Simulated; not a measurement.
in.yaml

```yaml
crystal:
  periodic: [false, false, false]
  atoms:
    - {symbol: N, position_ang: [0.082639, -0.132427, 0.524921]}
    - {symbol: N, position_ang: [-0.082235, 0.083584, -0.609503]}
    - {symbol: H, position_ang: [-0.005615, 0.678730, 1.175379]}
basis:
  gaussian: {orbitals: cc-pVDZ}
magnetization: {spin_polarized: false, initial_magnetization: 1}
correlation: {method: ccsd, electrons: valence}
scf: {lower_state_search: off}
```

```sh
$ dft run in.yaml --threads 1 --pin off --events-out ev --progress --plain --max-ram 2393MiB
```

The program prints:

```
these checks for a lower state are left out or cut short: stability, starts, cluster_reference, orbital_swaps, neighbouring_geometries, increment
318 factors; integrals over basis functions are off by at most 1.6e-3 eV
mean field evaluation 1: about -2977.0576 eV, gradient 1.3e1 eV
mean field evaluation 2: about -2977.0610 eV, gradient 1.3e1 eV
mean field evaluation 4: about -2977.6713 eV, gradient 3.2e0 eV
mean field evaluation 8: about -2977.7377 eV, gradient 2.1e-1 eV
mean field -2977.73862694 eV, -109.4298761562 hartree, gradient 4.9e-6 eV, S^2 0.750000; 0 other end points of the search recorded, 0 dependent functions left out
2 core orbitals not correlated: weight in the atoms' cores, before any rotation towards them, 1.000 or more for the frozen orbitals, at most 0.000 for the correlated occupied ones
reference -2977.73862694 eV, -109.4298761562 hartree; 6, 5 occupied and 25, 26 virtual orbitals, 318 factors
second order -8.17960992 eV of doubles, -0.10851676 eV of singles
cycle   1  -8.33009877 eV  change   -3.9e-2 eV  update   8.3e-2
cycle   2  -8.63430607 eV  change   -3.0e-1 eV  update   2.8e-2
cycle   3  -8.72226169 eV  change   -8.8e-2 eV  update   1.9e-2
cycle   4  -8.71979327 eV  change    2.5e-3 eV  update   7.2e-3
cycle   5  -8.71999017 eV  change   -2.0e-4 eV  update   3.2e-3
cycle   6  -8.71998130 eV  change    8.9e-6 eV  update   1.2e-3
cycle   7  -8.71996544 eV  change    1.6e-5 eV  update   3.6e-4
cycle   8  -8.72005255 eV  change   -8.7e-5 eV  update   1.6e-4
cycle   9  -8.72001903 eV  change    3.4e-5 eV  update   5.8e-5
cycle  10  -8.72003521 eV  change   -1.6e-5 eV  update   2.0e-5
cycle  11  -8.72003954 eV  change   -4.3e-6 eV  update   5.1e-6
Total energy: -2986.45866648 eV, -109.7503316987 hartree
Checks for a lower state left out: stability, starts, cluster_reference, orbital_swaps, neighbouring_geometries, increment
```

Ran on 1 thread of Arm Neoverse V1, shared host: 0.39 s wall, 0.15 GiB peak host memory.
